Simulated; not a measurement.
A run for the program: U-PBE/cc-pVTZ on C2, a point of a bond scan (R = 1.684 Å).

Input:
```yaml
crystal:
  periodic: [false, false, false]
  atoms:
    - {symbol: C, position_ang: [-0.00000000, -0.00000000, -0.62354277]}
    - {symbol: C, position_ang: [0.00000000, 0.00000000, 1.06002271]}
basis:
  gaussian:
    orbitals: cc-pVTZ
hamiltonian:
  xc: {name: PBE}
magnetization: {spin_polarized: true, initial_magnetization: 0}
```

The head of its log:

```
WARN dft: RAYON_NUM_THREADS=1 ignored (pool sized by the plan → 1); use --threads N
Functional definition: PBE
integrals: 0.01 GiB planned
328 factors; their error is unknown
mean field: 0.11 GiB planned
mean field evaluation 1: about -2060.2978 eV, gradient 9.0e0 eV
mean field evaluation 2: about -2059.2279 eV, gradient 1.2e1 eV
```

Question: What total energy does the run end on?

Answer: -75.7653 hartree. Its determinant has ⟨S²⟩ = 1.00, a mixture of spin states.
